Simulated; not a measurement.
System: rock-salt SrSe. Method: r²SCAN0 (plane waves, PAW).

Run with plane-wave cutoff 520 eV, 8×8×8 k mesh, Fermi–Dirac smearing 0.01 eV, scalar-relativistic PAW data made under PBE.

Response to compression and expansion:

| V (Å³/atom) | P (GPa) | direct gap at Γ (eV) | smallest gap on the k mesh (eV) |
|---|---|---|---|
| 29.173 | 2.62 | 5.255 | 3.915 |
| 29.882 | 1.32 | 5.121 | 3.972 |
| 30.708 | -0.01 | 4.972 | 4.032 |
| 31.476 | -1.09 | 4.840 | 4.082 |
| 32.243 | -2.03 | 4.716 | 4.128 |

The fundamental gap (4.03 eV at the equilibrium volume, on the SCF mesh) lies elsewhere than Γ–Γ.

Spin–orbit coupling is not included.
